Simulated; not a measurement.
# One elementary step

Start structure (AlH6OF, singlet), relaxed at PBE0-D4/def2-TZVP:

```xyz
9
angstrom
Al -0.8150 -0.1428 -0.8041
H 0.6363 0.4475 -1.3004
H -1.1299 -1.5894 -1.3676
H -1.9418 0.9695 -0.6401
H 0.6558 -0.1838 1.1827
O -0.2997 -0.4005 1.0759
H 1.6071 0.4400 -0.3489
F 2.0929 0.3463 0.4895
H -0.8057 0.1130 1.7131
```

The step: AlH₃ + H₂O + HF → AlH₃O ([OH][AlH2]) + HF + H₂; bonds formed: H2–H7, H5–F8; dative contacts that become bonds: Al1–O6; bonds broken: Al1–H2, H5–O6, H7–F8. Basis: def2-TZVPP and def2-QZVPP; cores frozen in the correlated methods. Extrapolation: Hartree–Fock as exp(−7.88 √X), correlation as X^−2.97. Energies below are by CCSD(T) at an estimated basis limit (MP2 extrapolated from triple and quadruple zeta, plus CCSD(T) − MP2 in triple zeta).

Task: What are the electronic barrier and the energy of the step, from the start structure to the end structure? (To be estimated.)

Result: The calculation gives: Barrier 8.51 kcal/mol; step energy -8.11 kcal/mol (downhill); reverse barrier, their difference, 16.62 kcal/mol. Barrier and step energy count from the start structure, the reverse barrier from the end structure.

The saddle point: One imaginary mode of 943i cm⁻¹.
| pair | start (Å) | saddle (Å) | end (Å) |
| --- | --- | --- | --- |
| Al1–O6 | 1.97 | 1.85 | 1.73 |
| H2–H7 | 1.36 | 0.93 | 0.76 |
| H5–F8 | 1.68 | 1.23 | 0.95 |
| Al1–H2 | 1.64 | 1.76 | 2.22 |
| H5–O6 | 0.99 | 1.12 | 1.60 |
| H7–F8 | 0.97 | 1.26 | 2.33 |

Zero-point energy (harmonic, PBE0-D4): ZPE is 36.84 kcal/mol at the start and 34.10 kcal/mol at the saddle, so the barrier goes from 8.51 to 5.77 kcal/mol.

First-order rate constant out of the start structure at 698 K by transition-state theory, with harmonic vibrational free energies alone and no tunnelling: ΔA‡ = 8.29 kcal/mol, so k = (kB T/h) exp(−ΔA‡/kB T) ≈ 10^11 s⁻¹ (an order of magnitude at best: rotation, the number of equivalent paths and anharmonicity are left out).

The T1 diagnostic stays at or below 0.012.

Labels in which every atom is bracketed show which atoms are joined, not bond orders.

For scale, one of the runs: CCSD(T)/def2-TZVPP, 188 basis functions (an equivalent command: `dft run in.yaml --threads 2`). Time: 26 s of wall clock on 2 CPU threads; the host was shared. Peak host memory: 2.2 GiB.
